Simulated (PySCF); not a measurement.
Broadened absorption spectrum of C4H10S

C₄H₁₀S.
SMILES: `CCCCS`

Method used: TDDFT PBE0/def2-SVPD, vertical, gas phase, core orbitals frozen in the response (PySCF 2.14.0, density-fitted response routines). Isolated species at its GFN2-xTB geometry (one conformer only). Torsions of this conformer, `[CH3:1][CH2:2][CH2:3][CH2:4][SH:5]`: C1–C2–C3–C4 -179°, C2–C3–C4–S5 -179°, H–S5–C4–C3 -61°.

Computed states:

```json
{"state": "S1", "E (eV)": "5.48", "f": "0.0068"}
{"state": "S2", "E (eV)": "6.16", "f": "0.034"}
{"state": "S3", "E (eV)": "6.82", "f": "0.0080"}
{"state": "S4", "E (eV)": "6.94", "f": "0.0091"}
{"state": "S5", "E (eV)": "7.10", "f": "0.021"}
{"state": "S6", "E (eV)": "7.80", "f": "0.016"}
{"state": "S7", "E (eV)": "7.93", "f": "0.035"}
{"state": "S8", "E (eV)": "7.97", "f": "0.017"}
```

Broadening: Gaussians 0.3 eV wide at half height, area fixed by f = 4.319×10⁻⁹ ∫ε dν̃. The width is an assumption, not a result. The curve ends short of the highest state used, and states not computed would add to its high-energy end.

(1) Give the broadened spectrum and its maxima.

(2) On this curve, what absorbance would a 10⁻³ mol/L sample give at 193 nm over a 1 cm path?

(3) Coming from long wavelengths, where does ε first pass 100 L mol⁻¹ cm⁻¹?

Answers

(1) 
λ (nm), ε (L mol⁻¹ cm⁻¹) and a bar:
```
    168.1        194 ##
    171.5       1200 ############
    174.9       2357 #######################
    178.4       2149 #####################
    181.8       1386 ##############
    185.2        582 ######
    188.6        142 #
    192.0        202 ##
    195.4       1027 ##########
    198.8       2526 #########################
    202.2       3029 ##############################
    205.6       1896 ###################
    209.0        660 #######
    212.4        147 #
    215.8         89 #
    219.2        240 ##
    222.6        482 #####
    226.0        613 ######
    229.4        513 #####
    232.8        292 ###
    236.2        117 #
    239.6         34 
    243.0          7 
    246.4          1
```

Maxima: 226 nm (5.48 eV), ε about 610, made up of S1 (100%); 201 nm (6.16 eV), ε about 3100, made up of S2 (100%); 176 nm (7.05 eV), ε about 2400, made up of S4 (24%) and S5 (70%) (ε in L mol⁻¹ cm⁻¹; maxima over ε = 5, shares over 10%).

(2) 193 nm is 6.424 eV, where ε is about 340 L mol⁻¹ cm⁻¹, so A = ε c l ≈ 0.34 (Beer–Lambert, with the gas-phase spectrum and the assumed width).

(3) At about 237 nm (5.24 eV), 0.24 eV below S1.

Timing: the TDDFT PBE0/def2-SVPD run behind this (15 atoms in its input) took 24 s on one thread (processor not recorded).
